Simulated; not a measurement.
Molecular dynamics of H$_{7}$NSSi

input.yaml

```yaml
crystal:
  periodic: [false, false, false]
  atoms:
    - { symbol: Si, position_ang: [-0.771128, -0.694798, 0.156373] }
    - { symbol: S, position_ang: [1.713688, -0.002795, 1.351124] }
    - { symbol: H, position_ang: [-1.977592, -0.874009, -0.743644] }
    - { symbol: H, position_ang: [-0.140036, -2.033503, 0.195989] }
    - { symbol: H, position_ang: [-1.318915, -0.028338, 1.360743] }
    - { symbol: H, position_ang: [1.057116, 0.576205, -0.311324] }
    - { symbol: "N", position_ang: [0.151112, 0.488139, -0.982523] }
    - { symbol: H, position_ang: [1.2432, 1.089805, 1.993909] }
    - { symbol: H, position_ang: [0.365134, 0.094907, -1.902675] }
    - { symbol: H, position_ang: [-0.322478, 1.384484, -1.11797] }
magnetization:
  spin_polarized: true
basis:
  gaussian: { orbitals: def2-SVP }
hamiltonian:
  xc: pbe0
md:
  timestep: 0.5
  n_steps: 200
  ensemble: nve
  temperature: 300.0
  initial_velocities: maxwell_boltzmann
  seed: 4611
```

Launched with:

```bash
$ dft run input.yaml --threads 2 --pin off --max-ram 3072MiB --backend cpu --events-out ev --progress --plain --runs-dir out
```

It starts at the highest image of a converged band. Of that band: A structure lower than the last end lies on the path between it and the top, so the climb from that side starts below the end, which may itself be a saddle point or a shallow side well. A vibrational analysis at the climbing image gives one clearly imaginary mode, 224i cm⁻¹: a first-order saddle point.

Output, in part (one step line in 7, the closing report, with atoms numbered from 0):

```
md step     0: t =     0.00 fs  T =   300.0 K  F+E_penalty+E_count = -20300.60238865 eV  E_kin = 0.310224 eV  conserved = -20300.29216466 eV  (25 SCF iters)
md step     7: t =     3.50 fs  T =   197.5 K  F+E_penalty+E_count = -20300.49527267 eV  E_kin = 0.204208 eV  conserved = -20300.29106490 eV  (25 SCF iters)
md step    14: t =     7.00 fs  T =    98.3 K  F+E_penalty+E_count = -20300.39191785 eV  E_kin = 0.101600 eV  conserved = -20300.29031768 eV  (24 SCF iters)
md step    21: t =    10.50 fs  T =    91.7 K  F+E_penalty+E_count = -20300.38572878 eV  E_kin = 0.094862 eV  conserved = -20300.29086668 eV  (26 SCF iters)
md step    28: t =    14.00 fs  T =   186.8 K  F+E_penalty+E_count = -20300.48509933 eV  E_kin = 0.193195 eV  conserved = -20300.29190423 eV  (27 SCF iters)
md step    35: t =    17.50 fs  T =   206.3 K  F+E_penalty+E_count = -20300.50449151 eV  E_kin = 0.213304 eV  conserved = -20300.29118715 eV  (25 SCF iters)
md step    42: t =    21.00 fs  T =   188.4 K  F+E_penalty+E_count = -20300.48536274 eV  E_kin = 0.194835 eV  conserved = -20300.29052802 eV  (25 SCF iters)
md step    49: t =    24.50 fs  T =   146.2 K  F+E_penalty+E_count = -20300.44201157 eV  E_kin = 0.151178 eV  conserved = -20300.29083322 eV  (26 SCF iters)
md step    56: t =    28.00 fs  T =   171.3 K  F+E_penalty+E_count = -20300.46894828 eV  E_kin = 0.177127 eV  conserved = -20300.29182128 eV  (28 SCF iters)
md step    63: t =    31.50 fs  T =   171.3 K  F+E_penalty+E_count = -20300.46837592 eV  E_kin = 0.177094 eV  conserved = -20300.29128194 eV  (26 SCF iters)
md step    70: t =    35.00 fs  T =   162.7 K  F+E_penalty+E_count = -20300.45858795 eV  E_kin = 0.168246 eV  conserved = -20300.29034153 eV  (24 SCF iters)
md step    77: t =    38.50 fs  T =   202.6 K  F+E_penalty+E_count = -20300.50043967 eV  E_kin = 0.209460 eV  conserved = -20300.29098009 eV  (28 SCF iters)
md step    84: t =    42.00 fs  T =   275.6 K  F+E_penalty+E_count = -20300.57686063 eV  E_kin = 0.285013 eV  conserved = -20300.29184774 eV  (28 SCF iters)
md step    91: t =    45.50 fs  T =   287.6 K  F+E_penalty+E_count = -20300.58882270 eV  E_kin = 0.297447 eV  conserved = -20300.29137536 eV  (25 SCF iters)
md step    98: t =    49.00 fs  T =   223.4 K  F+E_penalty+E_count = -20300.52139671 eV  E_kin = 0.230966 eV  conserved = -20300.29043039 eV  (24 SCF iters)
md step   105: t =    52.50 fs  T =   200.7 K  F+E_penalty+E_count = -20300.49831498 eV  E_kin = 0.207530 eV  conserved = -20300.29078500 eV  (26 SCF iters)
md step   112: t =    56.00 fs  T =   253.5 K  F+E_penalty+E_count = -20300.55378895 eV  E_kin = 0.262181 eV  conserved = -20300.29160777 eV  (27 SCF iters)
md step   119: t =    59.50 fs  T =   325.3 K  F+E_penalty+E_count = -20300.62792253 eV  E_kin = 0.336367 eV  conserved = -20300.29155592 eV  (25 SCF iters)
md step   126: t =    63.00 fs  T =   322.6 K  F+E_penalty+E_count = -20300.62415457 eV  E_kin = 0.333602 eV  conserved = -20300.29055216 eV  (25 SCF iters)
md step   133: t =    66.50 fs  T =   297.2 K  F+E_penalty+E_count = -20300.59806263 eV  E_kin = 0.307286 eV  conserved = -20300.29077645 eV  (25 SCF iters)
md step   140: t =    70.00 fs  T =   255.8 K  F+E_penalty+E_count = -20300.55615702 eV  E_kin = 0.264525 eV  conserved = -20300.29163239 eV  (27 SCF iters)
md step   147: t =    73.50 fs  T =   251.7 K  F+E_penalty+E_count = -20300.55191560 eV  E_kin = 0.260264 eV  conserved = -20300.29165194 eV  (27 SCF iters)
md step   154: t =    77.00 fs  T =   225.9 K  F+E_penalty+E_count = -20300.52414985 eV  E_kin = 0.233615 eV  conserved = -20300.29053524 eV  (24 SCF iters)
md step   161: t =    80.50 fs  T =   203.5 K  F+E_penalty+E_count = -20300.50099909 eV  E_kin = 0.210409 eV  conserved = -20300.29059027 eV  (25 SCF iters)
md step   168: t =    84.00 fs  T =   231.0 K  F+E_penalty+E_count = -20300.53042450 eV  E_kin = 0.238821 eV  conserved = -20300.29160345 eV  (26 SCF iters)
md step   175: t =    87.50 fs  T =   279.3 K  F+E_penalty+E_count = -20300.58048344 eV  E_kin = 0.288842 eV  conserved = -20300.29164143 eV  (26 SCF iters)
md step   182: t =    91.00 fs  T =   299.5 K  F+E_penalty+E_count = -20300.60033557 eV  E_kin = 0.309718 eV  conserved = -20300.29061790 eV  (24 SCF iters)
md step   189: t =    94.50 fs  T =   306.1 K  F+E_penalty+E_count = -20300.60693852 eV  E_kin = 0.316522 eV  conserved = -20300.29041675 eV  (27 SCF iters)
md step   196: t =    98.00 fs  T =   333.6 K  F+E_penalty+E_count = -20300.63652834 eV  E_kin = 0.344926 eV  conserved = -20300.29160198 eV  (27 SCF iters)
md step   200: t =   100.00 fs  T =   284.5 K  F+E_penalty+E_count = -20300.58442293 eV  E_kin = 0.294153 eV  conserved = -20300.29026994 eV  (28 SCF iters)
Total energy: -20300.58444892 eV, -746.0327182674 hartree
Atom 0 at    -0.521657    -0.718238     0.453385 Å, force     0.794002    -0.297578     0.265249 eV/Å
Atom 1 at     1.461889    -0.109299     1.296165 Å, force    -0.141267    -0.032805    -0.107526 eV/Å
Atom 2 at    -1.463200    -0.634094    -0.724102 Å, force    -0.300592     0.019025     0.378734 eV/Å
Atom 3 at    -0.164792    -2.197573     0.366989 Å, force    -0.245859     0.301274     0.218715 eV/Å
Atom 4 at    -1.275700    -0.246281     1.673041 Å, force    -0.343480    -0.292455    -0.315004 eV/Å
Atom 5 at     1.170791     1.045683    -1.532028 Å, force     0.639629     0.353970     0.220696 eV/Å
Atom 6 at     0.228353     0.744587    -1.343750 Å, force     0.491192    -2.281832    -1.375481 eV/Å
Atom 7 at     1.008558     1.083762     1.742339 Å, force     0.078322    -0.004083    -0.007385 eV/Å
Atom 8 at    -0.009671     0.115089    -2.151039 Å, force     0.113450     0.792080     0.898197 eV/Å
Atom 9 at    -0.375078     1.519930    -1.407977 Å, force    -1.085396     1.442404    -0.176196 eV/Å
Dipole moment:    -0.174569     0.543201    -0.735336 e Å
```

The run went to its last step. The conserved energy stayed within 0.2 meV per atom of its start (net change 0.19 meV per atom), so the integration is sound. A run of 0.1 ps of so small a system gives no equilibrium averages. The orbitals were unrestricted but ended closed-shell.

Between its relaxed ends the band would form Si1–N7, S2–H6 and break Si1–S2, H6–N7. These pairs go: Si1–N7 1.88 → 2.44 Å, S2–H6 1.88 → 3.07 Å, Si1–S2 2.84 → 2.24 Å, H6–N7 1.13 → 1.01 Å. In the last frame they stand as before the step (other bonds may differ from the relaxed reactants and products). It ends as H3N + H4SSi. Pairs count as bonded within 1.25 times the sum of covalent radii (0.12 Å more for H–H).

Last frame:

```xyz
10
Properties=species:S:1:pos:R:3
Si -0.522 -0.718 0.453
S 1.462 -0.109 1.296
H -1.463 -0.634 -0.724
H -0.165 -2.198 0.367
H -1.276 -0.246 1.673
H 1.171 1.046 -1.532
N 0.228 0.745 -1.344
H 1.009 1.084 1.742
H -0.010 0.115 -2.151
H -0.375 1.520 -1.408
```

Time of the run: 6 min on 2 threads of Intel(R) Xeon(R) Platinum 8488C (Sapphire Rapids), with other jobs on the host, peak memory 0.23 GiB.
